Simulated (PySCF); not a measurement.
**¹⁵N chemical shifts**

How the numbers were obtained: GFN2-xTB geometry, σ from GIAO-PBE0/pcSseg-1, in PySCF (single conformer, equivalent nuclei averaged, in vacuum, no relativistic terms).

Shieldings were converted by a linear fit to measured shifts: ¹⁵N: δ = -148.07 − 0.921σ (rms 6.3 ppm, 71 shifts vs CH3NO2, solution or neat liquid). A few per cent of atoms miss by over 2 rms, more outside the fitted compound classes.

Task: Give the ¹⁵N shifts of `N#Cc1sc(=S)sc1S`, `C1=NC2=NC=NC3=NC=NC(=N1)N23`, `CCn1nnc(C(F)(F)F)c1C`, `Cc1cc(C)p(N)c1C`, `N#CCC(C#N)C#N`, `CC(C)n1nncc1C(F)(F)F`, `C=CCN(N)C=C`.

Result: 
```csv
compound,environment,δ (ppm)
N#Cc1sc(=S)sc1S,nitrile nitrogen,-88.8
[CH:1]1=[N:2][C:3]2=[N:4][CH:5]=[N:6][C:7]3=[N:8][CH:9]=[N:10][C:11](=[N:12]1)[N:13]23,N4/8/12: imine nitrogen (×3),-140.4
[CH:1]1=[N:2][C:3]2=[N:4][CH:5]=[N:6][C:7]3=[N:8][CH:9]=[N:10][C:11](=[N:12]1)[N:13]23,N2/6/10: imine nitrogen (×3),-140.4
[CH:1]1=[N:2][C:3]2=[N:4][CH:5]=[N:6][C:7]3=[N:8][CH:9]=[N:10][C:11](=[N:12]1)[N:13]23,"N13: nitrogen bonded to 3 C, in a 6-membered ring",-204.8
[CH3:1][CH2:2][n:3]1[n:4][n:5][c:6]([C:7]([F:8])([F:9])[F:10])[c:11]1[CH3:12],N4: pyridine-type nitrogen of an azole,-30.5
[CH3:1][CH2:2][n:3]1[n:4][n:5][c:6]([C:7]([F:8])([F:9])[F:10])[c:11]1[CH3:12],N5: pyridine-type nitrogen of an azole,-42.0
[CH3:1][CH2:2][n:3]1[n:4][n:5][c:6]([C:7]([F:8])([F:9])[F:10])[c:11]1[CH3:12],N3: pyrrole-type ring nitrogen,-139.3
Cc1cc(C)p(N)c1C,"nitrogen bonded to P, 2 H",-371.6
[N:1]#[C:2][CH2:3][CH:4]([C:5]#[N:6])[C:7]#[N:8],N6/8: nitrile nitrogen (×2),-104.9
[N:1]#[C:2][CH2:3][CH:4]([C:5]#[N:6])[C:7]#[N:8],N1: nitrile nitrogen,-105.8
[CH3:1][CH:2]([CH3:3])[n:4]1[n:5][n:6][cH:7][c:8]1[C:9]([F:10])([F:11])[F:12],N5: pyridine-type nitrogen of an azole,-22.5
[CH3:1][CH:2]([CH3:3])[n:4]1[n:5][n:6][cH:7][c:8]1[C:9]([F:10])([F:11])[F:12],N6: pyridine-type nitrogen of an azole,-41.1
[CH3:1][CH:2]([CH3:3])[n:4]1[n:5][n:6][cH:7][c:8]1[C:9]([F:10])([F:11])[F:12],N4: pyrrole-type ring nitrogen,-134.8
[CH2:1]=[CH:2][CH2:3][N:4]([NH2:5])[CH:6]=[CH2:7],N4: nitrogen bonded to O or N,-281.3
[CH2:1]=[CH:2][CH2:3][N:4]([NH2:5])[CH:6]=[CH2:7],N5: nitrogen bonded to O or N,-314.0
```

Time and hardware: 7 timed runs behind this (PBE0/pcSseg-1 NMR shielding; inputs of 10 to 21 atoms) took 9.5 s to 2.5 min of wall time each (median 50 s), on one thread of Arm Neoverse V1 or Arm Neoverse V2 (where recorded). Some hosts were shared with other jobs.
